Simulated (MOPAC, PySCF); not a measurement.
C4H6, SMILES `C=C=CC`, neutral singlet in the gas phase. 

Cartesian coordinates (Å):
```xyz
10

C     -2.0849     0.1678     0.1908
C     -0.8214     0.3395    -0.0698
C      0.4439     0.5043    -0.3269
C      1.5308    -0.4680     0.0427
H     -2.7433    -0.3370    -0.5078
H     -2.5260     0.5257     1.1147
H      0.7472     1.4096    -0.8474
H      1.1228    -1.3365     0.5579
H      2.0619    -0.8118    -0.8488
H      2.2690     0.0065     0.6946
```
Charge 0, multiplicity 1.

All levels are single points at this geometry (B3LYP-D3(BJ)/def2-TZVP); Pople sets use spherical d functions. Orbital energies aren't observables, and empty levels follow the basis.

| level | HOMO (eV) | LUMO (eV) | gap (eV) | dipole (D) | vertical IE, Delta-SCF (eV) |
|---|---|---|---|---|---|
| PBE-D3(BJ)/def2-TZVP in PySCF | -6.06 | -0.64 | 5.42 | 0.46 | 9.31 |
| TPSSh-D3(BJ)/def2-TZVP in PySCF | -6.57 | -0.04 | 6.53 | 0.45 | 9.29 |
| BP86/6-31G* in PySCF | -5.85 | -0.20 | 5.64 | 0.44 | – |
| SVWN5/6-31G* in PySCF | -5.83 | -0.28 | 5.56 | 0.45 | 9.30 |
| HF/3-21G in PySCF | -9.69 | 5.05 | 14.73 | 0.38 | – |
| AM1 in MOPAC | -9.75 | 1.20 | 10.95 | 0.23 | – |
